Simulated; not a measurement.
The molecule AlH, closed-shell singlet (the spin of the measured ground state).

```json
[
 {"level": "SVWN5/def2-TZVPP", "bond energy D_e (kcal/mol)": "77.65"},
 {"level": "PBE/def2-TZVPP", "bond energy D_e (kcal/mol)": "69.41"},
 {"level": "r2SCAN/def2-TZVPP", "bond energy D_e (kcal/mol)": "69.75"},
 {"level": "B97M-V/def2-TZVPP", "bond energy D_e (kcal/mol)": "78.88"},
 {"level": "B3LYP/def2-TZVPP", "bond energy D_e (kcal/mol)": "73.03"},
 {"level": "PBE0/def2-TZVPP", "bond energy D_e (kcal/mol)": "69.04"},
 {"level": "BHLYP/def2-TZVPP", "bond energy D_e (kcal/mol)": "71.97"},
 {"level": "CAM-B3LYP/def2-TZVPP", "bond energy D_e (kcal/mol)": "72.89"},
 {"level": "wB97X-V/def2-TZVPP", "bond energy D_e (kcal/mol)": "73.32"},
 {"level": "wB97M-V/def2-TZVPP", "bond energy D_e (kcal/mol)": "75.09"},
 {"level": "B2PLYP/def2-TZVPP", "bond energy D_e (kcal/mol)": "72.02"},
 {"level": "CCSD/def2-TZVPP", "bond energy D_e (kcal/mol)": "72.23"},
 {"level": "CCSD/def2-QZVPP", "bond energy D_e (kcal/mol)": "73.03"},
 {"level": "CCSD(T)/def2-TZVPP", "bond energy D_e (kcal/mol)": "72.40"},
 {"level": "CCSD(T)/def2-QZVPP", "bond energy D_e (kcal/mol)": "73.22"},
 {"level": "CCSD(T)/CBS(def2-TZVPP, def2-QZVPP)", "bond energy D_e (kcal/mol)": "73.79"}
]
```

The rows run from 69.04 (PBE0/def2-TZVPP) to 78.88 kcal/mol (B97M-V/def2-TZVPP). From def2-TZVPP to def2-QZVPP CCSD(T) changes by 0.82. The 11 functionals in def2-TZVPP without D3 or D4 span 9.83, from PBE0 to B97M-V.

D_e counts from the fitted minimum to each atom's lowest state at the same level, without counterpoise. The singlet is restricted.

Correlated levels freeze the cores. CBS: X⁻³ extrapolation of the correlation energy, Hartree–Fock from the larger set.

Doubts at one or more of the structures used: a restricted determinant that unrestricted orbitals would lower (CCSD/def2-TZVPP, CCSD/def2-QZVPP, CCSD(T)/def2-TZVPP, CCSD(T)/def2-QZVPP, CCSD(T)/CBS(def2-TZVPP, def2-QZVPP)).

Codes used: unnamed code.
